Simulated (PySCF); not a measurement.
**SMILES C[C@@H]1C=C[C@H]1F, C5H7F**

Geometry:
```tsv
atom	x (Å)	y (Å)	z (Å)
C1	-1.570	0.320	-0.358
C2	-0.278	0.253	0.438
C3	0.931	0.959	-0.132
C4	1.680	-0.138	-0.200
C5	0.576	-1.039	0.285
F6	0.814	-1.729	1.449
H7	-1.992	1.321	-0.303
H8	-2.297	-0.384	0.039
H9	-1.385	0.080	-1.403
H10	-0.460	0.488	1.488
H11	1.085	1.988	-0.396
H12	2.692	-0.354	-0.486
H13	0.198	-1.766	-0.439
```

Method used: GIAO KT3/pcSseg-1 magnetisability, rotational g tensor and spin-rotation constants, non-relativistic, gas phase (PySCF 2.14.0). Geometry: GFN2-xTB.

**Question.** Give the nuclear spin-rotation constants along the inertial axes (H = +C I·J) beside the isotropic shieldings.

**Answer.** Rotational constants 5.5263, 3.3590, 2.3762 GHz. A star marks the isotopologue with that one atom substituted, in its own axes.
| atom | isotope | Caa (kHz) | Cbb (kHz) | Ccc (kHz) | mean (kHz) | σ (ppm) |
| --- | --- | --- | --- | --- | --- | --- |
| F6 | 19F | 4.085 | 2.569 | 1.454 | 2.703 | 350.5 |
| H7 | 1H | -0.056 | -0.356 | -0.184 | -0.199 | 30.5 |
| H8 | 1H | -0.591 | 0.108 | -0.271 | -0.251 | 30.2 |
| H9 | 1H | -0.591 | -0.341 | 0.013 | -0.306 | 31.0 |
| H10 | 1H | -0.611 | -0.296 | 0.090 | -0.272 | 28.7 |
| H11 | 1H | -0.166 | 0.060 | -0.227 | -0.111 | 25.3 |
| H12 | 1H | -0.152 | 0.042 | -0.227 | -0.112 | 25.5 |
| H13 | 1H | -0.606 | -0.227 | 0.120 | -0.238 | 26.7 |
| C1 | 13C* | 0.796 | 0.505 | 0.342 | 0.548 | 165.4 |
| C2 | 13C* | 1.068 | 0.708 | 0.461 | 0.746 | 131.6 |
| C3 | 13C* | 1.610 | 1.664 | 0.495 | 1.256 | 43.8 |
| C4 | 13C* | 1.592 | 1.581 | 0.474 | 1.216 | 52.0 |
| C5 | 13C* | 1.325 | 0.978 | 0.614 | 0.972 | 88.9 |

For the geometry as given, no vibrational averaging.

**Question.** How do the rotational constants and the g tensor change when H7, H8, H9, H10, H11, H12, H13 are replaced by deuterium?

**Answer.** Constants 4.5382, 2.8655, 2.0605 GHz; g -0.0245, -0.0239, -0.0148, against -0.0289, -0.0280, -0.0170 before.

The PySCF run behind this (13 atoms in its input) took 29 s on one thread of Arm Neoverse N1, with a peak memory of 0.55 GiB. The host was shared, so the time is rough.
